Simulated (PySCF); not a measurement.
Gas-phase reaction: 4 AlHCl₂ + C₄H₈ (1-butene) = 4 Al(CH₃)Cl₂

Energies from PySCF, thermal terms from the rigid-rotor harmonic-oscillator model, ideal gas at 1 bar. S°(298 K) at PBE0/def2-TZVP differs from the NASA 1993 table for C₄H₈ (1-butene) (-15 J/mol/K); whether the harmonic model or the table's entry is off was not settled. † marks an energy on the PBE0/def2-TZVP geometry and frequencies; other levels use their own. MP2 freezes the core. 6-31G* has spherical d functions here. All species are closed-shell singlets. B3LYP is the form with VWN-RPA correlation. Methyl groups turn as free rotors in Al(CH₃)Cl₂. AlHCl₂, Al(CH₃)Cl₂: computed as isolated molecules; such fragments, hydroxides, amides, oligomers or adducts are transient or little studied in the gas. MP2 isn't extrapolated to the basis-set limit; its ΔH°(298 K) is -260.6 kJ in def2-SVP and -294.9 kJ in def2-TZVPP. The harmonic model lacks anharmonicity and excited electronic states, which grow with temperature; levels with a mode under 35 cm⁻¹ are left out. Internal rotation in C₄H₈ (1-butene) is treated as a harmonic vibration of one conformer, which makes the entropy rough.

ΔH° and ΔS° at 298 K: B3LYP/6-31G* -261 kJ, -113 J/K; BLYP/def2-TZVP† -254 kJ, -111 J/K; HF/6-31G* -228 kJ, -114 J/K; MP2/def2-TZVPP† -295 kJ, -111 J/K; PBE/def2-SVP -275 kJ, -111 J/K.

**Question.** With the heat capacities included, give log10 K (1 bar) at 500, 800, 1200, 1400, 2500 K from B3LYP/6-31G*, BLYP/def2-TZVP†, HF/6-31G*, MP2/def2-TZVPP†, PBE/def2-SVP.

**Answer.** 
| T (K) | B3LYP/6-31G* | BLYP/def2-TZVP† | HF/6-31G* | MP2/def2-TZVPP† | PBE/def2-SVP |
|---|---|---|---|---|---|
| 500 | 21.4 | 20.8 | 17.9 | 25.0 | 23.1 |
| 800 | 11.2 | 10.9 | 9.0 | 13.5 | 12.3 |
| 1200 | 5.5 | 5.4 | 4.1 | 7.1 | 6.3 |
| 1400 | 3.8 | 3.8 | 2.7 | 5.3 | 4.6 |
| 2500 | -0.6 | -0.5 | -1.2 | 0.3 | 0.0 |
